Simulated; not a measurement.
Input file:

```yaml
crystal:
  periodic: [false, false, false]
  atoms:
    - {symbol: Al, position_ang: [0.000000, 0.000000, 0.000000]}
    - {symbol: H, position_ang: [0.000000, 0.000000, 1.819000]}
basis:
  gaussian: {orbitals: def2-TZVP, fitting: {mean_field: def2-universal-jkfit}}
correlation: {method: sc_nevpt2, electrons: valence, active_space: {window: {electrons: 2, orbitals: 2}, states: [{multiplicity: 1, irrep: E1u, weights: [1]}]}}
```

```sh
$ dft run in.yaml --threads 1 --pin off --events-out ev --progress --plain --max-ram 2393MiB
```

Problem. One thing in this input was set wrong on purpose, beside settings that are merely unusual. What is the gravest fault, and what does the program do?

Solution. Irrep not in the group. How the run ends: stopped by an error.
```
146 factors; integrals over basis functions are off by at most 9.2e-1 eV
mean field evaluation 1: about -6597.1082 eV, gradient 7.1e0 eV
mean field evaluation 2: about -6597.4524 eV, gradient 1.9e0 eV
mean field evaluation 4: about -6597.4829 eV, gradient 1.1e-1 eV
mean field -6597.48296960 eV, -242.4530271982 hartree, gradient 1.6e-6 eV, S^2 0.000000; 0 other end points of the search recorded, 0 dependent functions left out; unrestricted orbitals would lower it
reference -6597.48296960 eV, -242.4530271982 hartree; 7, 7 occupied and 36, 36 virtual orbitals, 146 factors
Error: the irrep E1u is not accepted for these orbitals, which take A1, B1, B2, A2, or 1 to 4
```

The run behind this (2 atoms in its input) lasted 0.09 s of wall time on one thread of Arm Neoverse V2. The host was shared, and the program was a development build.
